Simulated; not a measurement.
Bonds to the group Y in adamantane-like cage (HGe)3(YGe)O6. Isolated molecules, 0 K electronic values unless said otherwise. Each species was relaxed from one start; no search for lower structures was made at this level. Quantity: electronic energy of homolysis of the metal–ligand bond (relaxed doublet parts, no counterpoise, zero-point or spin–orbit term). Level 1: PBE-D3(BJ)/def2-SVP // PBE0-D3(BJ)/def2-SVP. Level 2: CAM-B3LYP-D3(BJ)/def2-SVP // PBE0-D3(BJ)/def2-SVP. In def2-SVP the basis set superposition error makes bonds too strong.

```csv
case,level 1 (kcal/mol),level 2 (kcal/mol)
trifluoromethyl: adamantane-like cage (HGe)3(trifluoromethylGe)O6,76.2,79.0
cyclopentyl: adamantane-like cage (HGe)3(cyclopentylGe)O6,79.8,82.9
isopropyl: adamantane-like cage (HGe)3(isopropylGe)O6,81.0,83.9
ethyl: adamantane-like cage (HGe)3(ethylGe)O6,84.8,87.3
but-3-enyl: adamantane-like cage (HGe)3(but-3-enylGe)O6,85.5,withheld
"2,2,2-trifluoroethyl: adamantane-like cage (HGe)3(2,2,2-trifluoroethylGe)O6",86.3,89.2
vinyl: adamantane-like cage (HGe)3(vinylGe)O6,93.8,97.2
phenyl: adamantane-like cage (HGe)3(phenylGe)O6,95.1,99.4
```

Fit level 2 = a + b·x to the 7 complete rows by least squares, with x = level 1 in kcal/mol. Give a, b and the rms residual, and predict the withheld value.

Means of the 7 rows: x̄ = 85.286, ȳ = 88.414 kcal/mol. Σ(x − x̄)² = 301.09 and Σ(x − x̄)(y − ȳ) = 319.09, so b = 1.060 and a = ȳ − b·x̄ = -1.99 kcal/mol. The rms residual is 0.37 kcal/mol. At x = 85.5 the line gives 88.6 kcal/mol. The run for but-3-enyl: adamantane-like cage (HGe)3(but-3-enylGe)O6 gave 88.2 kcal/mol, so the line is off by 0.4 kcal/mol, within twice the rms residual.

Codes: unnamed code.
